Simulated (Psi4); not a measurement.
# SiHF (SMILES F[SiH]): TPSSh/def2-TZVPPD

Aim: the vertical electron affinity of SiHF at TPSSh/def2-TZVPPD, from 2 runs. 

The results are computed with Psi4 1.11.

### Step 1. The structure to begin with

SiHF: 3 atoms, total charge 0, spin state singlet. As SMILES, `F[SiH]`. Geometry: relaxed at PBE0-D4/def2-TZVP.

Bond lengths: F1–Si2 1.612 Å, Si2–H3 1.541 Å. Angles: F1–Si2–H3 96.3°.

### Step 2. The energy at TPSSh/def2-TZVPPD

The input, calc.in:

```
memory 1.6 GB

molecule {
  0 1
  F
  Si 1 1.612168
  H 2 1.540551 1 96.30929
  units angstrom
  symmetry c1
}

set puream true
set e_convergence 1e-09
set d_convergence 1e-08
set scf_type pk
set dft_radial_points 99
set dft_spherical_points 590

e = energy("tpssh/def2-TZVPPD")
```

On the command line:

```
$ psi4 -n 1 calc.in calc.out
```

calc.out:

```text
[...]
  Running in c1 symmetry.
[...]
  Nuclear repulsion =   48.194571950340311
[...]
  Multiplicity = 1
[...]
  Nalpha       = 12
  Nbeta        = 12
[...]
    Number of basis functions: 105
[...]
   @RKS iter   1:  -389.93056706903116   -3.81488e-01   4.56593e-03 DIIS/ADIIS
[...]
   @RKS iter  10:  -389.99647961930532   -4.37694e-12   2.58272e-09 DIIS
[...]
    Orbital Energies [Eh]
    ---------------------
    Doubly Occupied:
       1A    -66.037455     2A    -24.607092     3A     -5.261377
       4A     -3.613413     5A     -3.608371     6A     -3.602638
       7A     -1.172429     8A     -0.526885     9A     -0.434442
      10A     -0.429169    11A     -0.391695    12A     -0.238161
[...]
  @RKS Final Energy:  -389.99647961930532
   => Energetics <=
    Nuclear Repulsion Energy =             48.1945719503403112
    One-Electron Energy =                -636.9885665029809161
    Two-Electron Energy =                 227.4699083078872093
    DFT Exchange-Correlation Energy =     -28.6723933745519659
    Empirical Dispersion Energy =           0.0000000000000000
    VV10 Nonlocal Energy =                  0.0000000000000000
    Total Energy =                       -389.9964796193053758
[...]
 Multipole Moments:
 ------------------------------------------------------------------------------------
     Multipole            Electronic (a.u.)      Nuclear  (a.u.)        Total (a.u.)
 ------------------------------------------------------------------------------------
 L = 1.  Multiply by 2.5417464519 to convert [e a0] to [Debye]
 Dipole X            :         -1.3414131            1.4349602            0.0935471
 Dipole Y            :          1.3560585           -1.6896620           -0.3336035
 Dipole Z            :         -0.0000000            0.0000000           -0.0000000
 Magnitude           :                                                    0.3464713
[...]
```

Run time: 13 s. Hardware: 1 thread of Intel Xeon 6975P-C (Granite Rapids), shared host; peak memory 0.65 GiB.

### Step 3. The doublet anion at the same level

The input, job.in:

```
memory 1600 mb

molecule geom {
  -1 2
  F     -2.06017942     0.04610932    -1.13818204
  Si     0.35300084     1.18939362     0.32843440
  H      1.68639159    -1.35795719     0.78480326
  units au
  symmetry c1
  no_reorient
  no_com
}

set globals {
  reference            uks
  puream               true
  e_convergence        1e-09
  d_convergence        1e-08
  scf_type             pk
  dft_radial_points    99
  dft_spherical_points 590
  maxiter              200
}

e_tot, wfn = energy("tpssh/def2-TZVPPD", return_wfn=True)
oeprop(wfn, "MAYER_INDICES", "MULLIKEN_CHARGES", "WIBERG_LOWDIN_INDICES", title="TPSSH")
```

On the command line:

```
$ psi4 -i job.in -o job.out -n 1
```

job.out:

```text
[...]
  Running in c1 symmetry.
[...]
  Nuclear repulsion =   48.194575458699973
[...]
  Multiplicity = 2
[...]
  Nalpha       = 13
  Nbeta        = 12
[...]
    Number of basis functions: 105
[...]
   @UKS iter   1:  -389.87704456502888   -3.27965e-01   5.51126e-03 DIIS/ADIIS
[...]
   @UKS iter  12:  -390.01993177286425   -2.19984e-11   7.82815e-09 DIIS
[...]
   @S^2 Observed:                7.613760400E-01
[...]
    Orbital Energies [Eh]
    ---------------------
    Alpha Occupied:
       1A    -65.754407     2A    -24.366468     3A     -4.980852
       4A     -3.330386     5A     -3.329545     6A     -3.324630
       7A     -0.938338     8A     -0.291171     9A     -0.202988
      10A     -0.201059    11A     -0.155950    12A     -0.002861
      13A      0.069044
    Alpha Virtual:
      14A      0.162495    15A      0.186726    16A      0.217949
      17A      0.229728    18A      0.242460    19A      0.246842
      20A      0.260606    21A      0.264106    22A      0.270609
      23A      0.309744    24A      0.335387    25A      0.350753
[...]
  @UKS Final Energy:  -390.01993177286425
   => Energetics <=
    Nuclear Repulsion Energy =             48.1945754586999726
    One-Electron Energy =                -643.1245700559688885
    Two-Electron Energy =                 233.7906243061191276
    DFT Exchange-Correlation Energy =     -28.8805614817144871
    Empirical Dispersion Energy =           0.0000000000000000
    VV10 Nonlocal Energy =                  0.0000000000000000
    Total Energy =                       -390.0199317728642541
[...]
 Multipole Moments:
 ------------------------------------------------------------------------------------
     Multipole            Electronic (a.u.)      Nuclear  (a.u.)        Total (a.u.)
 ------------------------------------------------------------------------------------
 L = 1.  Multiply by 2.5417464519 to convert [e a0] to [Debye]
 Dipole X            :         11.6423636          -11.9132114           -0.2708479
 Dipole Y            :        -16.8626492           15.7085374           -1.1541118
 Dipole Z            :          4.5818425           -4.8607535           -0.2789110
 Magnitude           :                                                    1.2178358
[...]
  Mulliken Charges: (a.u.)
   Center  Symbol    Alpha    Beta     Spin     Total
       1     F     4.68664  4.64953  0.03711 -0.33617
       2    SI     7.79191  6.79093  1.00099 -0.58284
       3     H     0.52145  0.55954 -0.03810 -0.08099
   Total alpha = 13.00000, Total beta = 12.00000, Total charge = -1.00000
  Mayer Bond Indices:
  Total Bond Index:
  Irrep: 1 Size: 3 x 3
[...]
```

Run time: 22 s. Hardware: 1 thread of Intel Xeon 6975P-C (Granite Rapids), shared host; peak memory 0.64 GiB.

### Step 4. Outcome

At TPSSh/def2-TZVPPD:

| quantity | value |
| --- | --- |
| singlet SiHF: total energy | -389.99648 Eh |
| singlet SiHF: dipole moment | 0.88 D |
| singlet SiHF: HOMO energy | -6.48 eV |
| singlet SiHF: LUMO energy | -3.13 eV |
| singlet SiHF: HOMO–LUMO gap | 3.35 eV |
| doublet anion: total energy | -390.01993 Eh |
| doublet anion: HOMO energy (highest over α and β) | 1.88 eV |
| doublet anion: LUMO energy (lowest over α and β) | 4.02 eV |
| doublet anion: ⟨S²⟩ | 0.761 |
| vertical electron affinity (to the doublet anion) | 0.638 eV |

At fixed nuclei the extra electron is bound by 0.64 eV (61.6 kJ/mol). The HOMO (doublet anion) lies at positive energy, 1.88 eV; only total energies tell whether the electron is bound.
